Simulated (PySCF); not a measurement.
Complex of phenol and carbon dioxide

Made of phenol and carbon dioxide. The whole: neutral, singlet.

```json
{"part": "1", "name": "phenol", "SMILES": "Oc1ccccc1", "atoms": "1–13", "charge": "0", "multiplicity": "1"}
{"part": "2", "name": "carbon dioxide", "SMILES": "O=C=O", "atoms": "14–16", "charge": "0", "multiplicity": "1"}
```

Coordinates in Å:
```
O1     -2.357    0.002    0.001
C2     -0.996    0.024   -0.001
C3     -0.277    1.213   -0.001
C4      1.107    1.185    0.000
C5      1.780   -0.024    0.000
C6      1.062   -1.209    0.000
C7     -0.319   -1.191    0.000
H8     -2.699    0.904   -0.003
H9     -0.803    2.159   -0.002
H10     1.658    2.114    0.001
H11     2.859   -0.043    0.000
H12     1.582   -2.156   -0.001
H13    -0.894   -2.104   -0.001
O14    -1.144    0.000    3.600
C15     0.000    0.000    3.600
O16     1.144    0.000    3.600
```

The parts are rigid, face to face. Here part 2 stands at height 3.6 Å (along z), slip 0 Å (along x) and twist 0° (about its own z axis). The height is then varied.

Computed with PySCF 2.14.0: GIAO PBE0/pcSseg-1 NMR shielding, non-relativistic, gas phase. Geometry: GFN2-xTB.

Δδ = σ(isolated, relaxed part) − σ(cluster), in ppm.

```json
{"height (Å)": "3", "O1": "+5.2", "C4": "+1.6", "C5": "+2.7", "H8": "+0.22", "O14": "+10.5", "O16": "+3.8"}
{"height (Å)": "3.2", "O1": "+3.5", "C4": "+1.1", "C5": "+1.9", "H8": "+0.17", "O14": "+5.2", "O16": "+1.4"}
{"height (Å)": "3.4", "O1": "+2.5", "C4": "+0.7", "C5": "+1.3", "H8": "+0.13", "O14": "+2.3", "O16": "+0.1"}
{"height (Å)": "3.6", "O1": "+1.8", "C4": "+0.5", "C5": "+1.0", "H8": "+0.11", "O14": "+0.7", "O16": "-0.5"}
{"height (Å)": "3.8", "O1": "?", "C4": "?", "C5": "?", "H8": "?", "O14": "?", "O16": "?"}
{"height (Å)": "4", "O1": "+1.1", "C4": "+0.2", "C5": "+0.6", "H8": "+0.07", "O14": "-0.5", "O16": "-0.8"}
{"height (Å)": "4.5", "O1": "+0.7", "C4": "+0.1", "C5": "+0.3", "H8": "+0.05", "O14": "-0.8", "O16": "-0.7"}
{"height (Å)": "5.5", "O1": "?", "C4": "?", "C5": "?", "H8": "?", "O14": "?", "O16": "?"}
```

Task: Fill in the withheld rows.

Result: 
```json
{"height (Å)": "3.8", "O1": "+1.4", "C4": "+0.3", "C5": "+0.7", "H8": "+0.09", "O14": "-0.1", "O16": "-0.7"}
{"height (Å)": "5.5", "O1": "+0.3", "C4": "0.0", "C5": "+0.1", "H8": "+0.02", "O14": "-0.5", "O16": "-0.3"}
```

The 8 runs took 6.6 min in all, one thread each of Arm Neoverse N1 on a shared host, launched as `OMP_NUM_THREADS=1 python cluster_run.py task.json out`.
